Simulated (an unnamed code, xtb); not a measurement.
C3H3ClF2: 12 structures ranked

12 gas-phase structures of C3H3ClF2, found in a search over its isomers (lower ones may exist). Each was relaxed with GFN2-xTB; where two conformers were screened, the lower at r2SCAN-D4/def2-SVP is listed:

A. `FC(F)/C=C/Cl`, a singlet
B. `FC/C(F)=C/Cl`, a singlet
C. `C/C(F)=C(\F)Cl`, a singlet
D. `C/C(F)=C(/F)Cl`, a singlet
E. `FC(F)=CCCl`, a singlet
F. `F/C=C(/Cl)CF`, a singlet
G. `F/C=C(\Cl)CF`, a singlet
H. `CC(Cl)=C(F)F`, a singlet
I. `FC(F)/C=C\Cl`, a singlet
J. `FC/C=C(\F)Cl`, a singlet
K. `FC1(F)C[C@@H]1Cl`, a singlet
L. `FC/C=C(/F)Cl`, a singlet

Task: Make a reasoned guess at their ranking by r2SCAN-D4/def2-SVP single-point energy.

Result: Calculated order at r2SCAN-D4/def2-SVP: H (0.0), A (0.1), I (0.4), E (0.7), C (19.9), D (24.1), J (34.0), L (35.0), B (35.5), G (38.2), K (39.2), F (42.7) kJ/mol. Less than 1 kcal/mol parts H and A; A and I; I and E; J and L; L and B; B and G; G and K; K and F, so the order within those pairs means little.

Energies above the lowest of each column, in kJ/mol; the last columns are at B3LYP-D3(BJ)/def2-SVP geometries and were run for some of them only (a dash: not run or not comparable):

```csv
structure,GFN2-xTB,HF/STO-3G,r2SCAN-D4/def2-SVP,B3LYP-D3(BJ)/def2-SVP,CCSD(T)/def2-SVP + ΔMP2/def2-TZVPP
H,0.0,0.8,0.0,5.4,–
A,15.0,50.9,0.1,0.6,0.3
I,15.5,50.8,0.4,0.0,0.0
E,13.5,0.0,0.7,3.3,13.3
C,11.8,24.4,19.9,–,–
D,16.4,26.3,24.1,–,–
J,19.4,53.3,34.0,–,–
L,18.1,54.0,35.0,–,–
B,24.9,56.6,35.5,–,–
G,21.7,58.0,38.2,–,–
K,23.3,26.9,39.2,–,–
F,25.6,59.9,42.7,–,–
```

CCSD(T)/def2-SVP + ΔMP2/def2-TZVPP puts I lowest of those it was run on, with A within 1 kcal/mol; GFN2-xTB picks H, HF/STO-3G picks E. CCSD(T)/def2-SVP + ΔMP2/def2-TZVPP orders those it was run on as I (0.0), A (0.3), E (13.3) kJ/mol. Less than 1 kcal/mol parts I and A, so the order within that pair means little. Some further structures that were screened fall inside this span and aren't listed. Flexible structures stand in one conformer each, not always the lowest. Frequencies (B3LYP-D3(BJ)/def2-SVP) were run for A, E, I alone. ΔMP2 is the change of the MP2 energy from the smaller to the larger basis.

Over these structures GFN2-xTB departs from r2SCAN-D4/def2-SVP by 10.7 kJ/mol on average once a common shift is removed. The r2SCAN-D4/def2-SVP energy: about 1.7 s on a shared host (unnamed code).

Hardware used for the timed runs behind this: 2 threads of Arm Neoverse V2. The machines were shared with other jobs. The unnamed code was a development build.
